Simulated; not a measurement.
System: chalcopyrite AgAlSe₂. Method: PBE (PAW).

Numerical settings: plane-wave cutoff 520 eV, 8×8×8 k mesh, Fermi–Dirac smearing 0.01 eV, no spin polarisation, scalar-relativistic PAW data made under PBE.

Shape and atoms are relaxed at each volume.

Pressure at four volumes; x = ln(V/25.265 Å³). One pressure is withheld.

```
V (Å³/atom)        x  P (GPa)
-----------  -------  -------
24.255       -0.0408        ?
24.760       -0.0202     1.12
25.265        0.0000    -0.01
26.276        0.0392    -1.88
```

Question: Pass a parabola P(x) through the three rows shown, estimate the bulk modulus and its pressure derivative near zero pressure, and predict the withheld pressure.

Answer: Slopes between the rows: (-0.01 − (1.12))/(0.0000 − (-0.0202)) = -55.94 and (-1.88 − (-0.01))/(0.0392 − (0.0000)) = -47.70 GPa. Their difference over the span 0.0594 is c = 8.24/0.0594 = 138.7 GPa, so P(x) = 1.12 + (-55.94)(x − (-0.0202)) + 138.7 (x − (-0.0202))(x − (0.0000)). At the middle row B = −dP/dx = −[-55.94 + 138.7 × 0.0202] = 53.1 GPa, and B′ = dB/dP = 2c/B = 5.2. At x = -0.0408 the parabola gives 2.39 GPa; the run gives 2.37 GPa. The Birch–Murnaghan fit to the energies at all volumes has B0 = 52.7 GPa and B′ = 4.8.

Note: the volume lies 6 % above that of the published cell.
